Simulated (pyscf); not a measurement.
PySCF, gas phase, ωB97X-D3(BJ)/def2-SVP geometries.

Question: PBE/def2-TZVP puts the barrier of HO–P(OH)–OH + SiH₄ → HO–P(OH)–O–SiH₃ + H₂ (four-centre exchange; singlet surface; H–O, H–Si broken, O–Si, H–H formed) at 151.2 kJ/mol and the reaction energy at -58.6 kJ/mol, from the separated reactants. What do r²SCAN/def2-TZVP, M06-2X/def2-TZVP, ωB97M-D3(BJ)/def2-TZVP give on the same structures?

Answer: r²SCAN: ΔE‡ = 152.6 kJ/mol, ΔE = -72.6 kJ/mol; M06-2X: ΔE‡ = 167.0 kJ/mol, ΔE = -85.6 kJ/mol; ωB97M-D3(BJ): ΔE‡ = 167.0 kJ/mol, ΔE = -72.0 kJ/mol. PBE's barrier lies under all of them, by 1.4 to 15.8 kJ/mol. Its reaction energy lies over all of them, by 13.4 to 27.0 kJ/mol. This is the saddle that the search found; another between the same sides may lie lower.
